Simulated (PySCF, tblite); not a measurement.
# CHF3NS+: diradical character, part 4 of 4

tblite 0.8.0 and PySCF 2.14.0. Atoms count from 0. Earlier steps stand in the parts before.

### 18 Diradical character: CASSCF and SC-NEVPT2/def2-SVP (4,4), geometry of multiplicity 1

Job settings and geometry (Å):

```
{"job": {"kind": "cas", "basis": "def2-SVP", "active": "natural", "max": 4, "thr": 0.006, "orbitals": "average"}, "charge": 1, "high_spin_multiplicity": 3}
N      0.267275     0.644133     0.110430
C     -0.766599    -0.386723    -0.215078
F     -1.857396     0.037311     0.348176
F     -0.425753    -1.569337     0.248778
F     -0.841303    -0.400753    -1.510976
S      1.512528     0.224961     0.912900
H      2.117915     1.460116     0.951214
```

Method: CASSCF and SC-NEVPT2/def2-SVP spin states, gas phase.

Standard output:

```text
start orbitals: natural orbitals of the high-spin HF determinant (converged)
active space: 4 electrons in 4 orbitals, 26 closed; orbitals optimised for multiplicities 3 1
macro   0  E = -787.9128449469  dE =  0.000e+00  |g| = 2.419e-01
macro   1  E = -787.9189055899  dE = -6.061e-03  |g| = 5.388e-02
macro   2  E = -787.9194407762  dE = -5.352e-04  |g| = 1.547e-02
macro   3  E = -787.9195119454  dE = -7.117e-05  |g| = 7.111e-03
macro   4  E = -787.9195484299  dE = -3.648e-05  |g| = 5.209e-03
macro   5  E = -787.9195615242  dE = -1.309e-05  |g| = 4.281e-03
macro   6  E = -787.9195707481  dE = -9.224e-06  |g| = 2.646e-03
macro   7  E = -787.9195766905  dE = -5.942e-06  |g| = 2.124e-03
macro   8  E = -787.9195923422  dE = -1.565e-05  |g| = 5.088e-03
macro   9  E = -787.9187354809  step rejected
macro  10  E = -787.9196605468  dE = -6.820e-05  |g| = 2.496e-02
macro  11  E = -787.9192815201  step rejected
macro  12  E = -787.9196839410  dE = -2.339e-05  |g| = 3.791e-02
macro  13  E = -787.9198050581  dE = -1.211e-04  |g| = 4.732e-02
macro  14  E = -787.9190788455  step rejected
macro  15  E = -787.9200466374  dE = -2.416e-04  |g| = 6.517e-02
macro  16  E = -787.9200703497  dE = -2.371e-05  |g| = 1.052e-01
macro  17  E = -787.9210456256  dE = -9.753e-04  |g| = 8.304e-02
macro  18  E = -787.9230916478  dE = -2.046e-03  |g| = 3.553e-02
macro  19  E = -787.9240960639  dE = -1.004e-03  |g| = 1.435e-02
macro  20  E = -787.9243804170  dE = -2.844e-04  |g| = 1.376e-02
macro  21  E = -787.9247553009  dE = -3.749e-04  |g| = 1.808e-02
macro  22  E = -787.9248935407  dE = -1.382e-04  |g| = 1.250e-02
macro  23  E = -787.9250210306  dE = -1.275e-04  |g| = 8.113e-03
macro  24  E = -787.9250526611  dE = -3.163e-05  |g| = 6.521e-03
macro  25  E = -787.9250760613  dE = -2.340e-05  |g| = 4.230e-03
macro  26  E = -787.9250847558  dE = -8.694e-06  |g| = 3.111e-03
macro  27  E = -787.9250900694  dE = -5.314e-06  |g| = 1.639e-03
macro  28  E = -787.9250917966  dE = -1.727e-06  |g| = 9.277e-04
macro  29  E = -787.9250926993  dE = -9.027e-07  |g| = 6.653e-04
macro  30  E = -787.9250931653  dE = -4.660e-07  |g| = 5.398e-04
macro  31  E = -787.9250933796  dE = -2.143e-07  |g| = 3.320e-04
macro  32  E = -787.9250934304  dE = -5.078e-08  |g| = 1.638e-04
CASSCF converged, mean energy = -787.9250934304
2S+1 = 3  root 0  E(CAS) = -787.87995637  E(NEVPT2) = -788.81287214  occupations 1.994 1.006 0.994 0.006
2S+1 = 3  root 1  E(CAS) = -787.83318553  E(NEVPT2) = -788.74090757  occupations 1.988 1.000 1.000 0.012
2S+1 = 1  root 0  E(CAS) = -787.97023049  E(NEVPT2) = -788.87847304  occupations 1.973 1.886 0.123 0.018
2S+1 = 1  root 1  E(CAS) = -787.83389478  E(NEVPT2) = -788.77602438  occupations 1.995 1.005 0.995 0.005
2S+1 = 1  root 2  E(CAS) = -787.64595635  E(NEVPT2) = -788.60992370  occupations 1.716 1.255 0.996 0.033
D(spin-spin) = 0.8484 cm-1, E/D = 0.063
D(spin-orbit) = -0.4747 cm-1, D(total) = 0.5204 cm-1, E/D = 0.002
```

It took 4.7 s on 1 thread of Arm Neoverse V1, shared host; peak memory 0.46 GiB.

Key values:

```
                   quantity           value
low less high spin (NEVPT2)  -41.2 kcal/mol
         diradical index y0            0.12
               zero-field D      0.520 cm⁻¹
```

### 19 Spin gaps side by side

J for H = −2J S1·S2; the gap is low spin less high spin (projected; unprojected where the broken-symmetry state collapsed; or NEVPT2):

```
step                                  level                    geometry  J (cm⁻¹)  gap (kcal/mol)   time
   7                            HF/def2-SVP  geometry of multiplicity 3      2825            16.5  2.4 s
   8                         B3LYP/def2-SVP  geometry of multiplicity 3      1522             8.7   10 s
   9                         TPSSh/def2-SVP  geometry of multiplicity 3      1536             8.8   31 s
  10  BHandHLYP/def2-SVP, other SCF options  geometry of multiplicity 3      2165            12.5   13 s
  11    CASSCF and SC-NEVPT2/def2-SVP (4,4)  geometry of multiplicity 3      1210             6.9  4.2 s
  12    CASSCF and SC-NEVPT2/def2-SVP (2,2)  geometry of multiplicity 1         –           -41.1  3.5 s
  15                         B3LYP/def2-SVP  geometry of multiplicity 1         –           -34.6   12 s
  16                         TPSSh/def2-SVP  geometry of multiplicity 1         –           -33.0   25 s
  18    CASSCF and SC-NEVPT2/def2-SVP (4,4)  geometry of multiplicity 1         –           -41.2  4.7 s
```

CASSCF times leave out a start SCF that an earlier step had already made.

### 20 What came out

This closing draws on all 4 parts.

```
                                                                             quantity                                                                  value
                                                       J (geometry of multiplicity 3)  1210 (CASSCF and SC-NEVPT2/def2-SVP (4,4)) to 2825 cm⁻¹ (HF/def2-SVP)
relaxed multiplicity 1 less 3 (PBE0-D3(BJ)/def2-SVP, unprojected, ⟨S²⟩ 0.00 and 2.01)                                                         -19.1 kcal/mol
```

Step 5 is set aside for J and the spin gap: root 1 of multiplicity 1 falls 20 kcal/mol below the states compared once NEVPT2 is added, so the orbitals were not made for the lowest state. Step 6 is set aside for J and the spin gap: the orbitals were optimised for multiplicity 3 alone, so the other state lies too high. Step 14 is set aside for J and the spin gap: a closed-shell solution lies below the broken-symmetry one. The levels (geometry of multiplicity 3) with a meaningful J put the high-spin state lower (ferromagnetic coupling), from 1210 to 2825 cm⁻¹. In steps 12, 18 y0 is under 0.15: in the low-spin state the magnetic electrons pair up in one orbital, so J is a formal number and only the gap is given.
